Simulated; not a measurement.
input.yaml

```yaml
crystal:
  periodic: [false, false, false]
  atoms:
    - { symbol: C, position_ang: [-2.4871, -0.6533, -0.4536] }
    - { symbol: C, position_ang: [-1.1834, -0.8801, 0.1696] }
    - { symbol: C, position_ang: [-0.221, 0.2528, -0.1471] }
    - { symbol: C, position_ang: [1.2429, 0.0997, 0.5666] }
    - { symbol: C, position_ang: [2.0328, 1.3279, 0.3616] }
    - { symbol: S, position_ang: [2.093, -1.3444, -0.0547] }
    - { symbol: H, position_ang: [-2.9433, 0.3241, -0.0818] }
    - { symbol: H, position_ang: [-2.4106, -0.5119, -1.5604] }
    - { symbol: H, position_ang: [-3.2251, -1.4071, -0.1958] }
    - { symbol: H, position_ang: [-0.8014, -1.8337, -0.1805] }
    - { symbol: H, position_ang: [-1.3168, -0.9774, 1.2757] }
    - { symbol: H, position_ang: [-0.0284, 0.3465, -1.2018] }
    - { symbol: H, position_ang: [-0.6865, 1.2249, 0.1784] }
    - { symbol: H, position_ang: [2.22126, -2.13109, 1.07183] }
    - { symbol: H, position_ang: [1.5227, 2.2003, 0.7935] }
    - { symbol: H, position_ang: [2.9967, 1.2765, 0.9192] }
    - { symbol: H, position_ang: [2.2428, 1.5628, -0.6803] }
    - { symbol: H, position_ang: [2.1542, -0.9448, -1.3172] }
basis:
  gaussian: { orbitals: cc-pVDZ }
hamiltonian:
  xc: hf
relax:
  f_tol: 0.02
  max_steps: 50
output:
  orbitals: {}
```

Run as:

```bash
$ dft run input.yaml --threads 2 --pin off --max-ram 3072MiB --backend cpu --events-out ev --progress --plain --runs-dir out
```

Hardware: 2 threads of Arm Neoverse V1, on a shared host.

Q: Roughly how long does this run take, and how much memory?

A: 51 s, with a peak of 0.41 GiB, for 14 ionic steps.
